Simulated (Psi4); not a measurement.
# CH5B (BH2Me) at B3LYP/def2-SVP (sweep point 1)

Aim: the vertical ionisation energy of CH5B (BH2Me) at B3LYP/def2-SVP (sweep point 1), from 2 runs. Input form: a Python script.

Program for the calculation: Psi4 1.11.

## Step 1: The molecule

CH5B has 7 atoms, charge 0, and is taken as a singlet. As SMILES, `[H]B([H])C`. Geometry: relaxed at GFN2-xTB.

Bond lengths: B1–C4 1.565 Å, B1–H2 1.170 Å, B1–H3 1.170 Å, C4–H5 1.093 Å, C4–H6 1.087 Å, C4–H7 1.088 Å. Angles: B1–C4–H5 107.0°, B1–C4–H6 114.5°, B1–C4–H7 113.9°, H2–B1–C4 120.0°, H3–B1–C4 120.6°, H5–C4–H6 106.4°, H5–C4–H7 105.8°, H6–C4–H7 108.6°, H2–B1–H3 119.4°.

## Step 2: A single-point energy at B3LYP/def2-SVP (sweep point 1)

Input file run.py:

```python
import psi4

psi4.set_memory('1600 MB')
psi4.set_num_threads(1)
psi4.core.set_output_file('run.log', False)

m = psi4.geometry("""
0 1
B      0.444840     0.781100     0.006260
H      1.614940     0.782320     0.008990
H     -0.129680     1.798100    -0.061390
C     -0.337160    -0.573970     0.039720
H     -0.405600    -0.929380    -0.991140
H     -1.358290    -0.496260     0.405500
H      0.170950    -1.361910     0.592050
symmetry c1
""")

psi4.set_options({
    'basis': 'def2-SVP',
    'puream': True,
    'scf_type': 'pk',
    'dft_radial_points': 99,
    'dft_spherical_points': 590,
})

e = psi4.energy("b3lyp")
print(f'b3lyp energy: {e:.10f} Eh')
```

Started as:

```
$ python run.py
```

run.log:

```text
[...]
  Running in c1 symmetry.
[...]
  Nuclear repulsion =   31.931012594416508
[...]
  Multiplicity = 1
[...]
  Nalpha       = 8
  Nbeta        = 8
[...]
    Number of basis functions: 53
[...]
   @RKS iter   1:   -65.66513590336992   -3.69242e-01   1.20098e-02 ADIIS/DIIS
[...]
   @RKS iter   7:   -65.89513360338823   -1.69733e-08   3.31857e-07 DIIS
[...]
    Orbital Energies [Eh]
    ---------------------
    Doubly Occupied:
       1A    -10.164251     2A     -6.760995     3A     -0.696330
       4A     -0.483304     5A     -0.415417     6A     -0.403350
       7A     -0.335696     8A     -0.324731
[...]
  @RKS Final Energy:   -65.89513360338823
   => Energetics <=
    Nuclear Repulsion Energy =             31.9310125944165080
    One-Electron Energy =                -149.8789264109686030
    Two-Electron Energy =                  61.2275793787753813
    DFT Exchange-Correlation Energy =      -9.1747991656115158
    Empirical Dispersion Energy =           0.0000000000000000
    VV10 Nonlocal Energy =                  0.0000000000000000
    Total Energy =                        -65.8951336033882313
[...]
 Multipole Moments:
 ------------------------------------------------------------------------------------
     Multipole            Electronic (a.u.)      Nuclear  (a.u.)        Total (a.u.)
 ------------------------------------------------------------------------------------
 L = 1.  Multiply by 2.5417464519 to convert [e a0] to [Debye]
 Dipole X            :          0.5041672           -0.6240675           -0.1199003
 Dipole Y            :          0.9106260           -1.1391485           -0.2285225
 Dipole Z            :          0.0782336           -0.1155367           -0.0373031
 Magnitude           :                                                    0.2607492
[...]
```

On the terminal:

```text
b3lyp energy: -65.8951336034 Eh
```

Run time: 5.1 s. Hardware: 1 thread of AMD EPYC 9R45 (Zen 5), shared host; peak memory 0.82 GiB.

## Step 3: The doublet cation, same level

Input file ch5b.py:

```python
import psi4

psi4.set_memory(1600000000)
psi4.set_num_threads(1)
psi4.core.set_output_file('output.dat', False)

molecule = psi4.geometry("""
1 2
B      0.444840     0.781100     0.006260
H      1.614940     0.782320     0.008990
H     -0.129680     1.798100    -0.061390
C     -0.337160    -0.573970     0.039720
H     -0.405600    -0.929380    -0.991140
H     -1.358290    -0.496260     0.405500
H      0.170950    -1.361910     0.592050
units angstrom
symmetry c1
""")

psi4.set_options({
    'reference': 'uks',
    'puream': True,
    'scf_type': 'pk',
    'dft_radial_points': 99,
    'dft_spherical_points': 590,
    'maxiter': 100,
})

energy_value = psi4.energy("b3lyp/def2-SVP", molecule=molecule)
print(f'total energy {energy_value:.8f} hartree = {energy_value * 27.211386:.5f} eV')
```

Started as:

```
$ python ch5b.py
```

output.dat:

```text
[...]
  Running in c1 symmetry.
[...]
  Nuclear repulsion =   31.931012594416508
[...]
  Multiplicity = 2
[...]
  Nalpha       = 8
  Nbeta        = 7
[...]
    Number of basis functions: 53
[...]
   @UKS iter   1:   -65.29432018659779    1.57322e-03   1.07043e-02 DIIS/ADIIS
[...]
   @UKS iter  11:   -65.46238969392648   -5.78035e-07   9.40777e-07 DIIS
[...]
   @S^2 Observed:                7.550137911E-01
[...]
    Orbital Energies [Eh]
    ---------------------
    Alpha Occupied:
       1A    -10.444056     2A     -7.088503     3A     -0.977603
       4A     -0.808242     5A     -0.722353     6A     -0.667538
       7A     -0.650305     8A     -0.627426
    Alpha Virtual:
       9A     -0.327985    10A     -0.141094    11A     -0.108415
      12A     -0.100703    13A     -0.065860    14A     -0.046113
      15A     -0.035782    16A     -0.004391    17A      0.022552
      18A      0.091459    19A      0.099681    20A      0.227866
      21A      0.338088    22A      0.352308    23A      0.385682
      24A      0.394288    25A      0.437104    26A      0.440152
[...]
  @UKS Final Energy:   -65.46238969392648
   => Energetics <=
    Nuclear Repulsion Energy =             31.9310125944165080
    One-Electron Energy =                -145.2025399078075907
    Two-Electron Energy =                  56.6949193195749359
    DFT Exchange-Correlation Energy =      -8.8857817001103339
    Empirical Dispersion Energy =           0.0000000000000000
    VV10 Nonlocal Energy =                  0.0000000000000000
    Total Energy =                        -65.4623896939264824
[...]
 Multipole Moments:
 ------------------------------------------------------------------------------------
     Multipole            Electronic (a.u.)      Nuclear  (a.u.)        Total (a.u.)
 ------------------------------------------------------------------------------------
 L = 1.  Multiply by 2.5417464519 to convert [e a0] to [Debye]
 Dipole X            :          0.8358708           -0.6240675            0.2118033
 Dipole Y            :          1.5376624           -1.1391485            0.3985140
 Dipole Z            :          0.1211234           -0.1155367            0.0055867
 Magnitude           :                                                    0.4513372
[...]
```

On the terminal:

```text
total energy -65.46238969 hartree = -1781.32235 eV
```

Run time: 11 s. Hardware: 1 thread of AMD EPYC 9R45 (Zen 5), shared host; peak memory 0.82 GiB.

## Step 4: Results

Level: B3LYP/def2-SVP (sweep point 1).

```
                                          quantity         value
                        singlet CH5B: total energy  -65.89513 Eh
                       singlet CH5B: dipole moment        0.66 D
                         singlet CH5B: HOMO energy      -8.84 eV
                         singlet CH5B: LUMO energy      -1.39 eV
                       singlet CH5B: HOMO–LUMO gap       7.44 eV
                      doublet cation: total energy  -65.46239 Eh
doublet cation: HOMO energy (highest over α and β)     -16.79 eV
 doublet cation: LUMO energy (lowest over α and β)     -14.70 eV
                              doublet cation: ⟨S²⟩         0.755
vertical ionisation energy (to the doublet cation)     11.776 eV
```

Removing an electron at fixed nuclei costs 11.78 eV (272 kcal/mol). −ε(HOMO) before ionisation, 8.84 eV, is 2.94 eV below this ionisation energy.
